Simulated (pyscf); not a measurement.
Optimised with ωB97X-D3(BJ)/def2-SVP in PySCF.

Question: Estimate by transition-state theory (the high-pressure limit) the rate constant of `[O]=[Si]([OH])[OH]` + `[H][H]` → `[OH][SiH]([OH])[OH]` (singlet surface; H–H broken, H–O, H–Si formed) at 298 K, with ωB97M-D3(BJ)/def2-TZVP energies (ideal gas, 1 atm, RRHO with modes under 100 cm⁻¹ raised to 100, one conformer, R ln 2 for chiral ones without a mode under 150 cm⁻¹; no tunnelling).

Answer: The electronic barrier is 15.0 kcal/mol and the thermal terms add +8.8, so ΔG‡ = 23.8 kcal/mol. With k_BT/h = 6.21e+12 s⁻¹ and RT = 0.592 kcal/mol, and a volume of 4.06e-20 cm³ per molecule at 1 atm, k = 8.9e-25 cm³ molecule⁻¹ s⁻¹. The product is born with the 60 kcal/mol of the reverse barrier and needs collisions to keep. Wigner's tunnelling factor for 1247i cm⁻¹ would be 2.51, likely too low at so high a frequency. A shift of 1 kcal/mol in the barrier changes k by a factor 5.4. At the saddle there is also a short H–Si contact that neither side keeps. This is the saddle that the search found; another between the same sides may lie lower.
